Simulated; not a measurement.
Reaction: CH6Si (SMILES C[SiH3]) → CH5Si (SMILES C[SiH2], doublet) + H (doublet) (the H-Si bond breaks)
Each species at its own B3LYP-D3(BJ)/def2-TZVP minimum.

Property: bond dissociation energy (enthalpy at 298 K, B3LYP-D3(BJ) rigid-rotor harmonic-oscillator terms), in kJ/mol. Radicals and triplets start from unrestricted determinants; spin-orbit coupling is neglected. CBS(X,Y): correlation extrapolated as X^-3, Hartree-Fock from the larger set (Q,5: extrapolated as (X+1)exp(-9√X)). A bracket is a step between two methods taken in the basis named. Functionals run without relativity, which enters their misses. 'core' is core correlation in cc-pwCVTZ (1s frozen past Ne), 'X2C' scalar relativity in cc-pVTZ-DK, both at CCSD(T). For partners of very few electrons the exact lower level stands in for a higher one.

CCSD(T)/CBS(cc-pV(Q+d)Z,cc-pV(5+d)Z) + [CCSDT(Q) - CCSD(T)]/cc-pV(D+d)Z + core + X2C gives 388.0 kJ/mol.

### Question
What does PBE/def2-TZVPD give here, and how do the other levels compare?

### Answer
PBE gives 362.3 kJ/mol, 25.7 kJ/mol below it. Differences of the others: r2SCAN/def2-TZVPD -20.4; B3LYP/def2-TZVPD -7.6; PBE0/def2-TZVPD -21.6; CCSD(T)/CBS(cc-pV(Q+d)Z,cc-pV(5+d)Z) + core + X2C 0.1 kJ/mol. Nearer than PBE: r2SCAN/def2-TZVPD, B3LYP/def2-TZVPD, PBE0/def2-TZVPD, CCSD(T)/CBS(cc-pV(Q+d)Z,cc-pV(5+d)Z) + core + X2C.
